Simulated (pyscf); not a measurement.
Optimised with ωB97X-D3(BJ)/def2-SVP in PySCF.

Question: How much does it cost (ΔH, 298 K, ωB97M-D3(BJ)/def2-TZVP) to split F–Hf(F)(F)–Cl at its Cl–Hf bond into [F–Hf(F)–F]• + Cl•?

Answer: Cl–Hf to [F–Hf(F)–F]• + Cl•: 504.2 kJ/mol. The 7 functionals that were run give +490.1 (M06-2X) to +532.8 kJ/mol (ωB97X-D3(BJ)). The radicals are drawn with the spin at the cut bond; how far it spreads was not checked. Left out: the spin-orbit lowering of Cl. Open-shell species with a d-block atom are single-reference here; other states, and whether the spin sits on metal or ligand, were not checked. Elements past Kr carry the def2 core potentials, without spin-orbit coupling.
